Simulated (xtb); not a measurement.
C$_{2}$H$_{4}$Cl, charge -1, quintet, at a GFN2-xTB geometry of the parent state (a higher spin typed on purpose: for a closed-shell molecule this is an excited state).

The xtb input:
```
$ xtb mol.xyz --gfn 0 --chrg -1 --uhf 4 --json

# file mol.xyz
7

C     -0.04236295     0.94301768     0.11643630
C      1.46068694     0.70302549    -0.00366344
Cl    -0.80766603    -0.77835367     0.01458756
H     -0.36931829     1.35703846    -0.87902207
H      1.94738318     1.68689299    -0.01568052
H      1.83394692     0.15833098     0.87083844
H      1.80836665     0.15349103    -0.90076143
```

**Question.** What does this run give for the partial charges in atom order, total energy?

**Answer.** 
```yaml
partial_charges_in_atom_order: C1 -0.25, C2 -0.18, Cl3 -0.48, H4 0.02, H5 -0.06, H6 -0.02, H7 -0.03
total_energy: -11.6597 Eh
```
